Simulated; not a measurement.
Job for the program: R-SVWN5/def2-TZVPPD on CH4O (SMILES CO). Files ending in .json are basis or fitting sets from the Basis Set Exchange.

Input:
```yaml
crystal:
  periodic: [false, false, false]
  atoms:
    - {symbol: C, position_ang: [0.01969320, 0.28763566, 4.05545575]}
    - {symbol: O, position_ang: [0.78028448, -0.69646340, 3.37440364]}
    - {symbol: H, position_ang: [0.44519839, 1.29155733, 3.94246319]}
    - {symbol: H, position_ang: [0.03253511, 0.02795691, 5.11355486]}
    - {symbol: H, position_ang: [-1.02289176, 0.31214655, 3.71841726]}
    - {symbol: H, position_ang: [0.74395680, -0.50688531, 2.42904596]}
basis:
  gaussian:
    orbitals: def2-TZVPPD.json
hamiltonian:
  xc: {name: SVWN5}
scf: {lower_state_search: off}
```

The head of its log:

```
WARN dft: RAYON_NUM_THREADS=2 ignored (pool sized by the plan → 2); use --threads N
Functional definition: SVWN5
these checks for a lower state are left out or cut short: stability, starts, cluster_reference, orbital_swaps, neighbouring_geometries, increment
integrals: 0.03 GiB planned
594 factors; their error is unknown
mean field: 0.38 GiB planned
mean field evaluation 1: about -3117.3771 eV, gradient 6.2e1 eV
mean field evaluation 2: about -3095.6059 eV, gradient 1.2e2 eV
```

**Question.** Give the final energy of this run.

**Answer.** -114.8418 hartree.
